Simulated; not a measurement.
`N=C(F)CO` + NH₃ → `N=C(N)F` + CH₃OH  (substitution at a C–C bond)

Isolated molecules relaxed with PBE0-D4/def2-TZVP; ΔE leaves out vibrations. CCSD(T)/CBS is the MP2 limit (def2-TZVPP, def2-QZVPP) plus CCSD(T) − MP2 in def2-TZVPP, frozen cores. This one scheme is used for every species. DFT in def2-TZVPP. Each species was taken in one conformer, which may not be the lowest.

| species | r2SCAN0-D4 energy (Eh) |
| --- | --- |
| `N=C(F)CO` | -308.35622 |
| NH₃ | -56.54149 |
| `N=C(N)F` | -249.21130 |
| CH₃OH | -115.69182 |

(1) Work out ΔE.

Largest T1 diagnostic among the species: 0.013.

## Answers

(1) ΔE = (-249.21130) + (-115.69182) − (-308.35622) − (-56.54149) = -0.00541 Eh = -14.2 kJ/mol. CCSD(T)/CBS gives -2.0 kJ/mol.

Leaving LDA and LC-ωPBE aside and taking each functional with its dispersion term where it has one, the values, not all of them listed here, spread over 6.1 kJ/mol, from r2SCAN-D4 to ωB97M-V. In def2-TZVPP, CCSD(T) changes the Hartree–Fock value by +14.1 kJ/mol (the triples alone add +1.4 kJ/mol) and MP2 changes it by +10.9 kJ/mol.

Wall-clock times of runs on species here (4 to 9 atoms): PBE0-D4/def2-TZVPP single point (4 runs), 0.46 to 3.1 s each; CCSD(T)/def2-QZVPP single point (2 runs), 10 to 87 s each. They ran on 2 threads of AMD EPYC 7R13 or Arm Neoverse V1 (where recorded). Some hosts were shared, so the times are rough. The program was a development build.
